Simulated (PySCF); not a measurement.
CF3 (SMILES F[C-](F)F), charge -1, singlet, geometry from GFN2-xTB. Base run: MP2/6-31G* run with PySCF.

Input for PySCF:
```python
from pyscf import gto, scf, mp

mol = gto.Mole()
mol.atom = '''
    C     0.01018319   -0.00657116    0.53245374
    F    -0.01807559    1.27792011   -0.10226750
    F     1.11097537   -0.62281319   -0.14731810
    F    -1.09968858   -0.65072614   -0.10538356
'''
mol.basis = '6-31g*'
mol.charge = -1
mol.verbose = 4
mol.build()

mf = scf.RHF(mol)
mf.kernel()

pt = mp.MP2(mf)
pt.kernel()
print('E(MP2) = %.10f' % pt.e_tot)
mf.analyze()
```

The base run was repeated with changes; each row names its change, and settings that it needs were set with it.

| change | ΔE vs base (kcal/mol) | SCF-reference <S^2> | SCF cycles | outcome |
|---|---|---|---|---|
| base | 0.000 | 0.000 | 9 | converged |
| charge = -1; multiplicity = 5 | 420.0 | 6.029 | 11 | converged |
| charge = -2; multiplicity = 2 | 349.6 | 0.765 | 36 | converged |
| charge = -1; multiplicity = 3 | 153.6 | 2.010 | 15 | converged |
| charge = 0; multiplicity = 4 | - | - | 50 | not converged |
| charge = 1; multiplicity = 1 | 332.1 | 0.000 | 11 | converged |
| charge = 0; multiplicity = 2 | … | … | 12 | converged |
| reference = unrestricted | 0.000 | 0.000 | 11 | converged |

Task: Complete the blanks.

Result: 
- charge = 0; multiplicity = 2, ΔE vs base (kcal/mol): 36.09
- charge = 0; multiplicity = 2, SCF-reference <S^2>: 0.756

Open shells are given as the SCF converged; they aren't shown to be the lowest states, and a large step between rows can be another state.

All states are at the same geometry, so the differences are vertical. Another spin state of an ion may lie lower. Anions depend strongly on diffuse functions, and one that lies above the neutral species isn't bound at this level. A row whose <S^2> is well above S(S+1) is a mixture of spin states.
